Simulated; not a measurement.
Members of the series CXY, Y = methyl; each row names its spin state. Gas-phase values, no solvent. One relaxed conformer stands for each flexible species; it need not be the lowest. Strings in code marks are SMILES. The singlet of `C#C[C]C` relaxed to the bond-shifted form `CC#C[CH]`, with the carbene centre on the terminal CH; its triplet has a nearly linear, delocalised carbon chain.

Quantity: adiabatic spin-state energy, in eV. The DFT solution of `C[C]Cl`, `C#C[C]C` and `C[C]C#N` is unstable or spin-contaminated; the geometry comes from it. The restricted reference of `C[C]Cl`, `C[C]O`, `C[C]C#N`, `B[C]C` and `C#C[C]C` is unstable towards unrestricted orbitals.

A: `C[C]N`: multiplicity 3 minus multiplicity 1
B: `C[C]Cl`: multiplicity 3 minus multiplicity 1
C: `C#C[C]C`: multiplicity 3 minus multiplicity 1
D: `C[C]C#N`: multiplicity 3 minus multiplicity 1
E: `C[C]O`: multiplicity 3 minus multiplicity 1
F: `B[C]C`: multiplicity 3 minus multiplicity 1

Task: Put the candidates in order of adiabatic spin-state energy, lowest first, for frozen-core fic-MRCISD+Q@CASSCF(6e,6o)/cc-pVTZ // B3LYP-D3(BJ)/def2-TZVP.

Result: C (-0.424 eV), D (-0.395 eV), B (0.48 eV), F (0.64 eV), E (1.41 eV), A (1.67 eV)
